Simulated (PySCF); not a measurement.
Species: C3H7P.
Bonds: C1–C2 (double), C2–P3, P3–C4. Hydrogens: H5, H6 on C1; H7 on C2; H8 on P3; H9, H10, H11 on C4.

Computed with PySCF, PBE0-D3(BJ)/def2-TZVP geometry optimisation, gas phase.

Give the optimised bond lengths and angles.

| bond | length (Å) |
| --- | --- |
| C1=C2 | 1.328 |
| C2–P3 | 1.810 |
| P3–C4 | 1.846 |
| C1–H5 | 1.086 |
| C1–H6 | 1.085 |
| C2–H7 | 1.089 |
| P3–H8 | 1.420 |
| C4–H9, C4–H10, C4–H11 | 1.091 |

Bonds in one row agree within 0.01 Å and their mean is given. A selection of angles:
| angle | degrees |
| --- | --- |
| C2–C1–H5 | 121.7 |
| C2–C1–H6 | 121.5 |
| H5–C1–H6 | 116.7 |
| C1–C2–P3 | 126.4 |
| C1–C2–H7 | 118.9 |
| P3–C2–H7 | 114.5 |
| C2–P3–C4 | 100.6 |
| C2–P3–H8 | 96.9 |
| C4–P3–H8 | 98.4 |
| P3–C4–H9 | 112.9 |
| P3–C4–H10 | 109.0 |
| H9–C4–H10 | 109.6 |
| H10–C4–H11 | 107.6 |

Dihedral angles: C1–C2–P3–C4 116° (anticlinal). The mirror-image conformer, all signs reversed, is as good.

P3 (phosphine phosphorus) is pyramidal (angles 100.6°, 98.4° and 96.9°, sum 295.8°, 0.80 Å off the plane of its three neighbours). The 2 C–P bonds span 1.810 Å (C2–P3, drawn single) to 1.846 Å (P3–C4, drawn single), a spread of 0.036 Å. Of the pairs four or more bonds apart, H5···H8 is among the closest relative to their van der Waals radii: 2.49 Å, 104 % of the sum of Bondi's values.

Point group: C1 (no symmetry element, even within 0.4 Å). No PBE0-D3(BJ)/def2-TZVP frequencies stand behind this structure, so it isn't proved a minimum. The numbers are those of one conformer.

On Arm Neoverse N1, one thread, shared host with 64 logical CPUs at a one-minute load of 61, this took 1.7 min of wall time and 0.67 GiB of memory at its peak. These figures are those of the optimisation.
